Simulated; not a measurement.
Isomers of C3H4S, relaxed with PBE0-D4/def2-TZVP; electronic energies, one conformer each and not always the lowest. Functionals use def2-TZVPP; CBS adds triple-zeta CCSD(T) − MP2 to the MP2 limit of def2-TZVPP and def2-QZVPP.

Order them by energy at frozen-core CCSD(T)/CBS, lowest first. (Estimate.)
A. `CC1=CS1`
B. `CC#CS`
C. `SC1=CC1`
D. `CC=C=S`
E. `C#CCS`
F. `C=CC=S`
G. `C=C=CS`

F (0.0 kcal/mol), D (3.3 kcal/mol), B (14.6 kcal/mol), G (16.8 kcal/mol), E (19.5 kcal/mol), A (28.7 kcal/mol), C (33.9 kcal/mol).

How do MP2/CBS(def2), HF/CBS(def2), r2SCAN-D4, B2PLYP place them (kcal/mol, against `C=CC=S`)? (Estimate.)

The program gave:
```json
{"isomer": "`CC1=CS1`", "MP2/CBS(def2)": "25.4", "HF/CBS(def2)": "33.1", "r2SCAN-D4": "29.0", "B2PLYP": "30.3"}
{"isomer": "`C#CCS`", "MP2/CBS(def2)": "17.1", "HF/CBS(def2)": "18.1", "r2SCAN-D4": "22.9", "B2PLYP": "20.4"}
{"isomer": "`CC=C=S`", "MP2/CBS(def2)": "1.6", "HF/CBS(def2)": "4.7", "r2SCAN-D4": "-0.2", "B2PLYP": "1.4"}
{"isomer": "`CC#CS`", "MP2/CBS(def2)": "11.5", "HF/CBS(def2)": "13.1", "r2SCAN-D4": "14.9", "B2PLYP": "13.8"}
{"isomer": "`C=C=CS`", "MP2/CBS(def2)": "17.3", "HF/CBS(def2)": "16.6", "r2SCAN-D4": "14.7", "B2PLYP": "16.3"}
{"isomer": "`SC1=CC1`", "MP2/CBS(def2)": "30.8", "HF/CBS(def2)": "36.8", "r2SCAN-D4": "31.6", "B2PLYP": "34.5"}
```

Wall-clock times of runs on species here (8 atoms): PBE0-D4/def2-TZVPP single point (7 runs), 1.7 to 5 s each; PBE0-D4/def2-TZVP vibrational analysis (7 runs), 62 s to 2.6 min each. They ran on 2 threads of various AMD EPYC, Arm Neoverse and Intel Xeon processors. The hosts were shared with other jobs. The program was a development build.
